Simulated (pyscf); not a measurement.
NH₃ (SMILES N) + Cl• (SMILES [Cl]) → NH₂• (SMILES [NH2]) + HCl (SMILES Cl) (hydrogen abstraction; doublet surface; H–N broken, Cl–H formed). Single points on ωB97X-D3(BJ)/def2-SVP structures (PySCF, gas phase). MP2 and CC: frozen core, UHF for open shells. ΔMP2 is the change of the MP2 total energy from the triple- to the quadruple-zeta basis. Energies in kcal/mol from the separated reactants.

```json
[
 {"level": "ωB97X-D3(BJ)/def2-TZVP", "barrier": "___", "reaction energy": "+8.0"},
 {"level": "B3LYP-D3(BJ)/def2-TZVP", "barrier": "1.3", "reaction energy": "+8.1"},
 {"level": "M06-2X/def2-TZVP", "barrier": "5.4", "reaction energy": "+9.4"},
 {"level": "HF/def2-TZVP", "barrier": "14.9", "reaction energy": "+6.4"},
 {"level": "MP2/def2-QZVPP", "barrier": "8.3", "reaction energy": "+9.9"},
 {"level": "CCSD(T)/def2-TZVPP", "barrier": "7.7", "reaction energy": "+8.5"},
 {"level": "CCSD(T)/def2-TZVPP + ΔMP2(QZVPP)", "barrier": "___", "reaction energy": "___"}
]
```

Question: Some entries are withheld; supply them.

Answer: 
- ωB97X-D3(BJ)/def2-TZVP, barrier: 4.3
- CCSD(T)/def2-TZVPP + ΔMP2(QZVPP), barrier: 7.2
- CCSD(T)/def2-TZVPP + ΔMP2(QZVPP), reaction energy: +8.4

Of the functionals in the table, M06-2X is closest to CCSD(T)/def2-TZVPP + ΔMP2(QZVPP) in the barrier (1.8 kcal/mol apart) and B3LYP-D3(BJ) least close (5.9 kcal/mol); that level has limits of its own. On the reactant side the descent ends in a bound adduct, 10.5 kcal/mol under the separated species and 14.9 kcal/mol under the saddle at ωB97X-D3(BJ)/def2-TZVP. On the product side the descent ends in a complex, 6.9 kcal/mol under the separated species and 3.3 kcal/mol under the saddle at ωB97X-D3(BJ)/def2-TZVP. At ωB97X-D3(BJ), B3LYP-D3(BJ), M06-2X, MP2, CCSD(T), CCSD(T) the saddle lies under the separated products, which points to a path from their complex (located at ωB97X-D3(BJ) alone), and parting the products costs more than the saddle. One saddle was located; it need not be the lowest between these sides. The angle at the transferred H is 148°. The CCSD(T) − MP2 part came from the unnamed code, without density fitting, on the same reference. Left out: the spin-orbit lowering of Cl.
